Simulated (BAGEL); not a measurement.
**One shape, several levels: triplet C5H10O**

We compute a comparison of 3 runs (UHF/STO-3G, UHF/3-21G, ROHF/6-31G*) of triplet C5H10O. 

Program for the calculation: BAGEL 1.2.2.

**1. The structure to begin with**

C5H10O: 16 atoms, total charge 0, spin state triplet. SMILES of the parent species: `CCCCC=O`. The coordinates come from a PBE0-D4/def2-TZVP relaxation. This is one conformer, not always the lowest. That shape belongs to the parent species and isn't relaxed for this state.

Bond lengths: C1–C2 1.520 Å, C2–C3 1.525 Å, C3–C4 1.518 Å, C4–C5 1.499 Å, C5–O6 1.201 Å, C1–H7 1.094 Å, C1–H8 1.092 Å, C1–H9 1.093 Å, C2–H10 1.093 Å, C2–H11 1.095 Å, C3–H12 1.095 Å, C3–H13 1.093 Å, C4–H14 1.099 Å, C4–H15 1.097 Å, C5–H16 1.113 Å. Some angles: C1–C2–C3 114.1°, C2–C3–C4 114.5°, C3–C4–C5 115.2°, C4–C5–O6 125.2°, C1–C2–H10 110.1°, C1–C2–H11 109.0°, C3–C2–H10 109.2°, C3–C2–H11 108.1°, C2–C1–H7 111.2°, C2–C1–H8 111.0°.

**2. The energy at UHF/STO-3G (density fitting with cc-pvqz-jkfit) (run 1)**

hf.json reads:

```json
{ "bagel" : [

{
  "title" : "molecule",
  "basis" : "sto-3g",
  "df_basis" : "cc-pvqz-jkfit",
  "angstrom" : "true",
  "geometry" : [
    { "atom" : "C", "xyz" : [      -1.124700,      -0.321870,       1.564460 ] },
    { "atom" : "C", "xyz" : [       0.261400,       0.177520,       1.190280 ] },
    { "atom" : "C", "xyz" : [       0.869950,      -0.524240,      -0.019420 ] },
    { "atom" : "C", "xyz" : [       0.124010,      -0.294720,      -1.321710 ] },
    { "atom" : "C", "xyz" : [       0.242330,       1.087510,      -1.889240 ] },
    { "atom" : "O", "xyz" : [       0.939170,       1.960320,      -1.448390 ] },
    { "atom" : "H", "xyz" : [      -1.121320,      -1.400540,       1.748310 ] },
    { "atom" : "H", "xyz" : [      -1.485780,       0.166980,       2.471920 ] },
    { "atom" : "H", "xyz" : [      -1.860480,      -0.123360,       0.780740 ] },
    { "atom" : "H", "xyz" : [       0.235710,       1.255070,       1.006640 ] },
    { "atom" : "H", "xyz" : [       0.933960,       0.031990,       2.041470 ] },
    { "atom" : "H", "xyz" : [       0.913590,      -1.601520,       0.174010 ] },
    { "atom" : "H", "xyz" : [       1.901390,      -0.184560,      -0.147520 ] },
    { "atom" : "H", "xyz" : [       0.485450,      -0.969610,      -2.110640 ] },
    { "atom" : "H", "xyz" : [      -0.945270,      -0.526050,      -1.239270 ] },
    { "atom" : "H", "xyz" : [      -0.369410,       1.267120,      -2.801660 ] }
  ]
},

{
  "title" : "uhf",
  "charge" : 0,
  "nopen" : 2
},

{
  "title" : "print",
  "file" : "orbitals.molden",
  "orbitals" : "true"
}

]}
```

On the command line:

```sh
$ BAGEL_NUM_THREADS=1 BAGEL hf.json > hf.out
```

The log of the run:

```text
* using 1 threads per process

  ===============================================================
  ===============================================================

  *** Geometry ***

  { "atom" : "C", "xyz" : [     -2.125375,     -0.608246,      2.956401 ] },
  { "atom" : "C", "xyz" : [      0.493974,      0.335464,      2.249303 ] },
  { "atom" : "C", "xyz" : [      1.643967,     -0.990670,     -0.036698 ] },
  { "atom" : "C", "xyz" : [      0.234345,     -0.556940,     -2.497670 ] },
  { "atom" : "C", "xyz" : [      0.457937,      2.055096,     -3.570146 ] },
  { "atom" : "O", "xyz" : [      1.774774,      3.704468,     -2.737060 ] },
[... 8 lines of this table left out ...]
  { "atom" : "H", "xyz" : [     -1.786301,     -0.994090,     -2.341881 ] },
  { "atom" : "H", "xyz" : [     -0.698084,      2.394510,     -5.294370 ] },

  Number of auxiliary basis functions:     1146

  Since a DF basis is specified, we compute 2- and 3-index integrals:
    o Being stored without compression. Storage requirement is 0.015 GB

  Number of basis functions:       40
  Number of electrons      :       48

    * METHOD: MOLECULE                             1.81

  *** Open-shell HF ***

  === Nuclear Repulsion ===
   239.9449567840

      * DIIS with orbital gradients will be used.

  === UHF iteration (sto-3g) ===
      0       -266.42557195          0.02535750           0.25
      1       -266.55474148          0.01217243           0.24
      2       -266.58473239          0.00504547           0.25
      3       -266.59075156          0.00250539           0.25
      4       -266.59374642          0.00056542           0.25
      5       -266.59394943          0.00024156           0.24
[... 15 lines of this table left out ...]
     21       -266.59404312          0.00000001           0.25
     22       -266.59404312          0.00000001           0.25
    * SCF iteration converged.

    * S^2 (UHF) is 2.0050

    * Permanent dipole moment:
           (    0.171912,     0.279041,     0.064203) a.u.

    * METHOD: UHF                                  5.96

    * METHOD: PRINT                                0.00

  ===============================================================
```

Wall time 8.1 s (1 thread of Arm Neoverse V1, shared host); peak memory 0.13 GiB.

**3. A single-point energy at UHF/3-21G (density fitting with cc-pvqz-jkfit) (run 2)**

input.json reads:

```json
{ "bagel": [

{
  "title": "molecule",
  "basis": "3-21g",
  "df_basis": "cc-pvqz-jkfit",
  "angstrom": true,
  "geometry": [
    { "atom": "C", "xyz": [      -1.124700,      -0.321870,       1.564460 ] },
    { "atom": "C", "xyz": [       0.261400,       0.177520,       1.190280 ] },
    { "atom": "C", "xyz": [       0.869950,      -0.524240,      -0.019420 ] },
    { "atom": "C", "xyz": [       0.124010,      -0.294720,      -1.321710 ] },
    { "atom": "C", "xyz": [       0.242330,       1.087510,      -1.889240 ] },
    { "atom": "O", "xyz": [       0.939170,       1.960320,      -1.448390 ] },
    { "atom": "H", "xyz": [      -1.121320,      -1.400540,       1.748310 ] },
    { "atom": "H", "xyz": [      -1.485780,       0.166980,       2.471920 ] },
    { "atom": "H", "xyz": [      -1.860480,      -0.123360,       0.780740 ] },
    { "atom": "H", "xyz": [       0.235710,       1.255070,       1.006640 ] },
    { "atom": "H", "xyz": [       0.933960,       0.031990,       2.041470 ] },
    { "atom": "H", "xyz": [       0.913590,      -1.601520,       0.174010 ] },
    { "atom": "H", "xyz": [       1.901390,      -0.184560,      -0.147520 ] },
    { "atom": "H", "xyz": [       0.485450,      -0.969610,      -2.110640 ] },
    { "atom": "H", "xyz": [      -0.945270,      -0.526050,      -1.239270 ] },
    { "atom": "H", "xyz": [      -0.369410,       1.267120,      -2.801660 ] }
  ]
},

{ "title": "uhf", "nopen": 2 },

{ "title": "print", "file": "orbitals.molden", "orbitals": true }

]}
```

On the command line:

```sh
$ BAGEL_NUM_THREADS=1 BAGEL input.json > input.out
```

The log of the run:

```text
* using 1 threads per process

  ===============================================================
  ===============================================================

  *** Geometry ***

  { "atom" : "C", "xyz" : [     -2.125375,     -0.608246,      2.956401 ] },
  { "atom" : "C", "xyz" : [      0.493974,      0.335464,      2.249303 ] },
  { "atom" : "C", "xyz" : [      1.643967,     -0.990670,     -0.036698 ] },
  { "atom" : "C", "xyz" : [      0.234345,     -0.556940,     -2.497670 ] },
  { "atom" : "C", "xyz" : [      0.457937,      2.055096,     -3.570146 ] },
  { "atom" : "O", "xyz" : [      1.774774,      3.704468,     -2.737060 ] },
[... 8 lines of this table left out ...]
  { "atom" : "H", "xyz" : [     -1.786301,     -0.994090,     -2.341881 ] },
  { "atom" : "H", "xyz" : [     -0.698084,      2.394510,     -5.294370 ] },

  Number of auxiliary basis functions:     1146

  Since a DF basis is specified, we compute 2- and 3-index integrals:
    o Being stored without compression. Storage requirement is 0.050 GB

  Number of basis functions:       74
  Number of electrons      :       48

    * METHOD: MOLECULE                             1.86

  *** Open-shell HF ***

  === Nuclear Repulsion ===
   239.9449567840

      * DIIS with orbital gradients will be used.

  === UHF iteration (3-21g) ===
      0       -268.15724384          0.03520956           0.51
      1       -268.32010718          0.02183059           0.50
      2       -268.37074670          0.01353751           0.49
      3       -268.39645278          0.00330057           0.49
      4       -268.40444596          0.00151374           0.48
      5       -268.40616793          0.00060838           0.50
[... 19 lines of this table left out ...]
     25       -268.40659774          0.00000001           0.51
     26       -268.40659774          0.00000001           0.49
    * SCF iteration converged.

    * S^2 (UHF) is 2.0111

    * Permanent dipole moment:
           (    0.312021,     0.484962,     0.129349) a.u.

    * METHOD: UHF                                 13.97

    * METHOD: PRINT                                0.01

  ===============================================================
```

It took 16 s on 1 thread of Arm Neoverse V1, shared host; peak memory 0.23 GiB.

**4. The energy at ROHF/6-31G(d) (density fitting with cc-pvqz-jkfit, spherical functions) (run 3)**

hf.json reads:

```json
{ "bagel" : [

{
  "title" : "molecule",
  "basis" : "6-31gs.json",
  "df_basis" : "cc-pvqz-jkfit",
  "angstrom" : true,
  "geometry" : [
    { "atom" : "C", "xyz" : [   -1.124700,   -0.321870,    1.564460 ] },
    { "atom" : "C", "xyz" : [    0.261400,    0.177520,    1.190280 ] },
    { "atom" : "C", "xyz" : [    0.869950,   -0.524240,   -0.019420 ] },
    { "atom" : "C", "xyz" : [    0.124010,   -0.294720,   -1.321710 ] },
    { "atom" : "C", "xyz" : [    0.242330,    1.087510,   -1.889240 ] },
    { "atom" : "O", "xyz" : [    0.939170,    1.960320,   -1.448390 ] },
    { "atom" : "H", "xyz" : [   -1.121320,   -1.400540,    1.748310 ] },
    { "atom" : "H", "xyz" : [   -1.485780,    0.166980,    2.471920 ] },
    { "atom" : "H", "xyz" : [   -1.860480,   -0.123360,    0.780740 ] },
    { "atom" : "H", "xyz" : [    0.235710,    1.255070,    1.006640 ] },
    { "atom" : "H", "xyz" : [    0.933960,    0.031990,    2.041470 ] },
    { "atom" : "H", "xyz" : [    0.913590,   -1.601520,    0.174010 ] },
    { "atom" : "H", "xyz" : [    1.901390,   -0.184560,   -0.147520 ] },
    { "atom" : "H", "xyz" : [    0.485450,   -0.969610,   -2.110640 ] },
    { "atom" : "H", "xyz" : [   -0.945270,   -0.526050,   -1.239270 ] },
    { "atom" : "H", "xyz" : [   -0.369410,    1.267120,   -2.801660 ] }
  ]
},
{ "title" : "rohf", "charge" : 0, "nopen" : 2 },
{ "title" : "print", "file" : "orbitals.molden", "orbitals" : true }

]}
```

The basis set 6-31G* is read from a file made from the Basis Set Exchange's data (not shown).

On the command line:

```sh
$ BAGEL_NUM_THREADS=1 BAGEL hf.json > hf.out
```

The log of the run:

```text
* using 1 threads per process

  ===============================================================
  ===============================================================

  *** Geometry ***

  { "atom" : "C", "xyz" : [     -2.125375,     -0.608246,      2.956401 ] },
  { "atom" : "C", "xyz" : [      0.493974,      0.335464,      2.249303 ] },
  { "atom" : "C", "xyz" : [      1.643967,     -0.990670,     -0.036698 ] },
  { "atom" : "C", "xyz" : [      0.234345,     -0.556940,     -2.497670 ] },
  { "atom" : "C", "xyz" : [      0.457937,      2.055096,     -3.570146 ] },
  { "atom" : "O", "xyz" : [      1.774774,      3.704468,     -2.737060 ] },
[... 8 lines of this table left out ...]
  { "atom" : "H", "xyz" : [     -1.786301,     -0.994090,     -2.341881 ] },
  { "atom" : "H", "xyz" : [     -0.698084,      2.394510,     -5.294370 ] },

  Number of auxiliary basis functions:     1146

  Since a DF basis is specified, we compute 2- and 3-index integrals:
    o Being stored without compression. Storage requirement is 0.099 GB

  Number of basis functions:      104
  Number of electrons      :       48

    * METHOD: MOLECULE                             2.07

  *** Open-shell HF ***

  === Nuclear Repulsion ===
   239.9449567840

      * DIIS with orbital gradients will be used.

  === ROHF iteration (6-31gs.json) ===
      0       -269.53964296          0.03183961           0.76
      1       -269.73749078          0.02330899           0.73
      2       -269.80541465          0.01652535           0.75
      3       -269.87506404          0.00345378           0.72
      4       -269.88469234          0.00207948           0.70
      5       -269.89050931          0.00105603           0.71
[... 15 lines of this table left out ...]
     21       -269.89297171          0.00000002           0.75
     22       -269.89297170          0.00000001           0.80
    * SCF iteration converged.

    * S^2 (ROHF) is 2.0000

    * Permanent dipole moment:
           (    0.263129,     0.418208,     0.107783) a.u.

    * METHOD: ROHF                                17.28

    * METHOD: PRINT                                0.03

  ===============================================================
```

Wall time 20 s (1 thread of Arm Neoverse V1, shared host); peak memory 0.32 GiB.

**5. Overview of the runs**

```
run                                                                  level  energy (Eh)  dipole moment (D)   ⟨S²⟩  wall time
  1                        UHF/STO-3G (density fitting with cc-pvqz-jkfit)  -266.594043               0.85  2.005      8.1 s
  2                         UHF/3-21G (density fitting with cc-pvqz-jkfit)  -268.406598               1.50  2.011       16 s
  3  ROHF/6-31G* (density fitting with cc-pvqz-jkfit, spherical functions)  -269.892972               1.29  2.000       20 s
```

**6. Results**

| quantity | value |
| --- | --- |
| run 3: total energy | -269.89297 Eh |
| run 3: dipole moment | 1.29 D |
| run 3: ⟨S²⟩ | 2.000 |

In words: The dipole moment (its size) runs from 0.85 D (UHF/STO-3G) to 1.50 D (UHF/3-21G). In run 1 the basis is minimal, so the values are rough. All runs together took 44 s, the longest 20 s.
